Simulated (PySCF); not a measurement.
**RPA@PBE/STO-3G run of H2S2 (disulfides)**

What is the energy change on altering one bond length of H2S2 (disulfides) at RPA@PBE/STO-3G? The job is set up through a Python script.

The calculation is run with PySCF 2.14.0.

## (1) The system as given

H2S2: 4 atoms, total charge 0, spin state singlet. As SMILES, `SS`. Geometry: relaxed at PBE0-D4/def2-TZVP.

Bond lengths: S1–S2 2.046 Å, S1–H3 1.347 Å, S2–H4 1.347 Å. Angles: S1–S2–H4 98.6°, S2–S1–H3 98.6°.

## (2) The energy at RPA@PBE/STO-3G

calc.py reads:

```python
# SS
from pyscf import gto, dft
from pyscf.gw.rpa import RPA

molecule = gto.M(
    atom='''
S      1.482452    -1.491391     0.314998
S      0.113799     2.119441     0.127292
H     -0.425982    -2.556025     1.619269
H     -1.170288     1.927993    -2.061597
''',
    spin=0,
    basis='sto-3g',
    unit='bohr',
    max_memory=1860,
    verbose=3,
)

mf = dft.RKS(molecule, xc='pbe')
mf.conv_tol = 1e-10
mf.grids.level = 5
mf.kernel()
if not mf.converged:
    mf = mf.newton().run(mf.mo_coeff, mf.mo_occ)

rpa = RPA(mf, frozen=10)
rpa.kernel()
e_exx = mf.to_hf().energy_tot(mf.make_rdm1())
e_tot = e_exx + rpa.e_corr
print(f'total energy: {e_tot:.8f} hartree')
```

Launch:

```console
$ OMP_NUM_THREADS=1 python calc.py
```

Output:

```text
converged SCF energy = -788.35473969559
E(RPA) = -787.2009910428  E_corr = -0.119108687356282  E_hf = -787.081882355444
total energy: -787.60117441 hartree
```

It took 2.4 s on 1 thread of Arm Neoverse V1, shared host; peak memory 0.2 GiB.

## (3) The distorted shape at the same level

geometry.xyz reads:

```xyz
4

S      1.289444    -0.507512    -0.178415
S      0.565184     1.403258    -0.277745
H     -0.225420    -1.352590     0.856880
H     -0.114326     1.301948    -1.436055
```

input.py reads:

```python
from pyscf import gto, dft
from pyscf.gw.rpa import RPA

mol = gto.Mole()
mol.atom = 'geometry.xyz'
mol.verbose = 3
mol.spin = 0
mol.basis = 'sto-3g'
mol.max_memory = 1860
mol.build()

mf = dft.RKS(mol)
mf.xc = 'pbe'
mf.conv_tol = 1e-10
mf.grids.level = 5
mf.kernel()
if not mf.converged:
    mf = mf.newton().run(mf.mo_coeff, mf.mo_occ)

rpa = RPA(mf, frozen=10)
rpa.kernel()
e_exx = mf.to_hf().energy_tot(mf.make_rdm1())
e_final = e_exx + rpa.e_corr
print('Final energy', e_final)
```

Launch:

```console
$ OMP_NUM_THREADS=1 python input.py
```

Output:

```text
converged SCF energy = -788.273495096497
E(RPA) = -787.116935225279  E_corr = -0.178122288386157  E_hf = -786.938812936893
Final energy -787.5162289167146
```

Wall time 2.9 s (1 thread of Arm Neoverse V1, shared host); peak memory 0.2 GiB.

## (4) Outcome

At RPA@PBE/STO-3G, 10 core orbitals frozen:

| quantity | value |
| --- | --- |
| first shape: total energy | -787.60117 Eh |
| first shape: dipole moment (PBE Kohn–Sham density) | 1.12 D |
| first shape: HOMO energy (PBE Kohn–Sham orbitals) | -2.32 eV |
| first shape: LUMO energy (PBE Kohn–Sham orbitals) | 3.25 eV |
| first shape: HOMO–LUMO gap (PBE Kohn–Sham orbitals) | 5.56 eV |
| first shape: RPA correlation energy (valence) | -119.1 mEh |
| distorted shape: total energy | -787.51623 Eh |
| distorted shape: dipole moment (PBE Kohn–Sham density) | 1.07 D |
| distorted shape: HOMO energy (PBE Kohn–Sham orbitals) | -2.13 eV |
| distorted shape: LUMO energy (PBE Kohn–Sham orbitals) | 0.50 eV |
| distorted shape: HOMO–LUMO gap (PBE Kohn–Sham orbitals) | 2.64 eV |
| distorted shape: RPA correlation energy (valence) | -178.1 mEh |
| energy change with the S1–H3 bond stretched from 1.347 to 2.020 Å | 2.311 eV |

**Reading.** One bond (distorted shape) is far stretched, which a spin-restricted single reference describes badly; a broken-symmetry solution may lie lower. With the S1–H3 bond stretched from 1.347 to 2.020 Å the energy rises by 2.31 eV (53 kcal/mol). The first shape isn't relaxed at this level, so the change isn't measured from a minimum. A restricted reference can't describe the breaking bond well at this length.
